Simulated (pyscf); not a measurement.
H₃C–O–O• + hydrogen (H₂) -> H₃C–O–OH + H atom (H•), a hydrogen abstraction (doublet surface; H–H broken, H–O formed). Single points on ωB97X-D3(BJ)/def2-SVP structures (PySCF, gas phase). Energies in kcal/mol from the separated reactants.

Small-basis levels: PySCF, no dispersion term, spherical d functions. Open shells are spin-unrestricted. 

### Question
Quick SVWN5/6-31G* single points give ΔE‡ = 11.6 kcal/mol and ΔE = +21.6 kcal/mol. What does ωB97M-D3(BJ)/def2-TZVP give, and how far is the quick result from it?

### Answer
ωB97M-D3(BJ)/def2-TZVP gives ΔE‡ = 26.5 kcal/mol and ΔE = +20.0 kcal/mol. SVWN5/6-31G* lies 14.8 kcal/mol under it in the barrier and 1.6 kcal/mol over it in the reaction energy, so on this step it does not hold to within 3.0 kcal/mol. At SVWN5/6-31G* this geometry lies under one side, so its ΔE‡ may be no barrier of that level. ωB97M-D3(BJ)/def2-TZVP has limits of its own. H₃C–O–O• lies 49.2 kcal/mol over its isomer HO–CH•–OH (electronic energy, ωB97M-D3(BJ)/def2-TZVP). H₃C–O–OH lies 63.6 kcal/mol over its isomer HO–CH₂–OH (electronic energy, ωB97M-D3(BJ)/def2-TZVP). This is the saddle that the search found; another between the same sides may lie lower. The angle at the transferred H is 173°.
